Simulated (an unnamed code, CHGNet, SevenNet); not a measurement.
C axis length (Å) of solids drawn from the class of elemental solids other than molecular ones, from the machine-learned potential CHGNet 0.3.0 (trained on PBE and PBE+U data); the machine-learned potential CHGNet-r²SCAN (trained on r²SCAN data); the machine-learned potential SevenNet-0 (trained on PBE and PBE+U data); the machine-learned potential SevenNet-l3i5 (trained on PBE and PBE+U data); PBE (plane waves, PAW; the unnamed code); PBEsol (unnamed code, PAW); r²SCAN (unnamed code, plane waves, PAW).

```tsv
solid	CHGNet 0.3.0	CHGNet-r²SCAN	SevenNet-0	SevenNet-l3i5	PBE	PBEsol	r²SCAN
hcp Re	4.474	4.437	4.458	4.496	4.482	4.442	4.461
hcp Ti	4.687	4.741	4.697	4.622	4.650	4.590	(withheld)
hcp Sc	5.302	5.306	5.330	5.195	5.165	5.085	5.192
double-hcp La	12.297	12.268	12.226	12.229	12.086	11.724	(withheld)
hcp Zn	4.997	5.037	5.112	5.125	5.032	4.866	4.924
white tin (β-Sn)	3.234	5.007	3.245	3.223	3.214	3.154	3.187
hcp Ru	4.303	4.258	4.293	4.307	4.292	4.247	4.261
hcp Zr	5.251	5.248	5.232	5.146	5.169	5.113	5.153
```

### Question
What belongs in the gaps?

### Answer

- hcp Ti, r²SCAN: 4.638
- double-hcp La, r²SCAN: 12.039

The levels part most in proportion for white tin (β-Sn) (3.154 to 5.007 Å) and least for hcp Re (4.437 to 4.496 Å). The 5.007 Å is no longer white tin: CHGNet-r²SCAN's relaxation left that structure for a much more stretched cell, while the other levels stay between 3.154 and 3.245 Å.

The unnamed code's runs of these crystals have no spin polarisation. A magnetic state wasn't tried for hcp Ti, hcp Sc with meta-GGA or hybrid levels, which favour moments.

The unnamed code's density-functional and Hartree–Fock values are scalar-relativistic unless marked +SOC, with PAW data made under PBE.

Machine-learned potentials (CHGNet 0.3.0, CHGNet-r²SCAN, SevenNet-0, SevenNet-l3i5) are trained on DFT data: a solid inside that data is no test of them.
